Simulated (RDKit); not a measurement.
Input file for RDKit: UFF on C2H6 (SMILES CC).

```python
from rdkit import Chem
from rdkit.Chem import AllChem, rdDetermineBonds

blocks = [
'''8

C     0.87883875    0.08670683    0.45526027
C    -0.51024346    0.68180204    0.24485405
H     1.55682397    0.36663610   -0.35335539
H     0.84171862   -1.00329362    0.49444022
H     1.32616653    0.43233309    1.38938324
H    -0.47748493    1.77313645    0.22720046
H    -1.19534105    0.38359377    1.04033541
H    -0.94294756    0.35026877   -0.70095558
''',
]
mol = None
for b in blocks:
    f = Chem.MolFromXYZBlock(b)
    rdDetermineBonds.DetermineBonds(f, charge=0)
    mol = f if mol is None else Chem.CombineMols(mol, f)
Chem.SanitizeMol(mol)
print(Chem.MolToSmiles(Chem.RemoveHs(mol)))
ff = AllChem.UFFGetMoleculeForceField(mol, vdwThresh=100.0, ignoreInterfragInteractions=False)
e = ff.CalcEnergy()
print(f'UFF energy {e:.6f} kcal/mol')
```

The log:

```
CC
UFF energy 1.311768 kcal/mol
```

The run finished.

Cost: roughly 0.010 core-seconds.
